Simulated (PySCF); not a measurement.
Ligands exchanged one at a time, C Br-H. Isolated molecules, 0 K electronic values unless said otherwise. Strings in code marks are SMILES.

The dipole moment from two functionals at the same geometries (ωB97X-D3(BJ)/def2-TZVP), both in PySCF: PBE-D3(BJ)/def2-TZVP and ωB97X-D3(BJ)/def2-TZVP. 

```json
[
 {"species": "0 of 4 Br replaced by H", "PBE-D3(BJ)/def2-TZVP (D)": "0.00"},
 {"species": "1 of 4 Br replaced by H (`BrC(Br)Br`)", "PBE-D3(BJ)/def2-TZVP (D)": "0.85"},
 {"species": "2 of 4 Br replaced by H (`BrCBr`)", "PBE-D3(BJ)/def2-TZVP (D)": "1.45"},
 {"species": "4 of 4 Br replaced by H (`C`)", "PBE-D3(BJ)/def2-TZVP (D)": "0.00"}
]
```

Task: What does ωB97X-D3(BJ)/def2-TZVP give for each?

Result: 
- 0 of 4 Br replaced by H: 0.00
- 1 of 4 Br replaced by H (`BrC(Br)Br`): 0.93
- 2 of 4 Br replaced by H (`BrCBr`): 1.54
- 4 of 4 Br replaced by H (`C`): 0.00
Over these rows, drawn at random from the members with no instability flagged (it was tested for open shells, ions and some series alone), PBE minus ωB97X-D3(BJ): mean -0.04 D, from -0.10 D to 0.00 D.
